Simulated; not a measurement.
Compare A (`C=C=C(C)OC`) with its isomer B (`C#CCOCC`).

Gas-phase electronic energies from the program, PBE0-D4/def2-TZVP geometries. CCSD(T)/CBS is the MP2 limit (def2-TZVPP, def2-QZVPP) plus CCSD(T) − MP2 in def2-TZVPP, frozen cores. DFT in def2-TZVPP. B3LYP here is the variant with VWN-RPA as its local correlation; programs differ in this. One conformer a species, not always the lowest.

A:

```xyz
14

C    -0.568   -1.512    2.246
C    -0.309   -0.884    1.138
C    -0.029   -0.310   -0.004
C     1.346   -0.301   -0.592
O    -1.047    0.245   -0.738
C    -0.811    1.550   -1.219
H    -0.878   -2.554    2.250
H    -0.494   -1.018    3.212
H     1.759    0.710   -0.648
H     2.016   -0.904    0.019
H     1.326   -0.712   -1.606
H    -1.733    1.870   -1.704
H    -0.580    2.241   -0.400
H     0.001    1.580   -1.954
```

B:

```xyz
14

C     1.332   -2.284    1.386
C     0.901   -1.820    0.366
C     0.374   -1.254   -0.875
O    -0.602   -0.267   -0.680
C    -0.099    0.908   -0.080
C    -1.229    1.894    0.053
H     1.712   -2.698    2.290
H    -0.099   -2.047   -1.460
H     1.213   -0.860   -1.469
H     0.710    1.321   -0.702
H     0.331    0.672    0.903
H    -0.871    2.819    0.511
H    -1.652    2.132   -0.924
H    -2.022    1.484    0.681
```

(1) Which is lower in electronic energy at CCSD(T)/CBS, and by how much? (Estimate.)

(2) Give E(B) − E(A) in kJ/mol with CCSD/def2-TZVPP, HF/def2-TZVPP, PBE-D4, PBE0-D4, B3LYP, MP2/def2-TZVPP, CCSD(T)/def2-TZVPP. (Best estimate.)

Largest T1 diagnostic: 0.012.

Results:

(1) The program gave: B, by 0.9 kJ/mol. So small a gap doesn't settle the order.

(2) The program gave: CCSD/def2-TZVPP -2.4, HF/def2-TZVPP -7.3, PBE-D4 25.9, PBE0-D4 18.1, B3LYP 15.6, MP2/def2-TZVPP -10.7, CCSD(T)/def2-TZVPP 0.6. The order is the other way round with PBE-D4, PBE0-D4, B3LYP, CCSD(T)/def2-TZVPP.

From PBE to PBE0 (25 % exact exchange), in def2-TZVPP and without D4, E(B) − E(A) moves by −7.6 kJ/mol.

Wall-clock times of runs on species here (14 atoms): PBE-D4/def2-TZVPP single point (2 runs), 2.6 s each; PBE0-D4/def2-TZVPP single point (2 runs), 2.8 to 3.8 s each; MP2/def2-QZVPP single point (2 runs), 29 to 36 s each; PBE0-D4/def2-TZVP relaxation (2 runs), 33 to 54 s each; PBE0-D4/def2-TZVP vibrational analysis, 3.2 min; CCSD(T)/def2-TZVPP single point (2 runs), 9.2 to 13 min each. They ran on 4 threads of Intel Xeon Platinum 8488C (where recorded). Some hosts were shared, and the program was a development build.
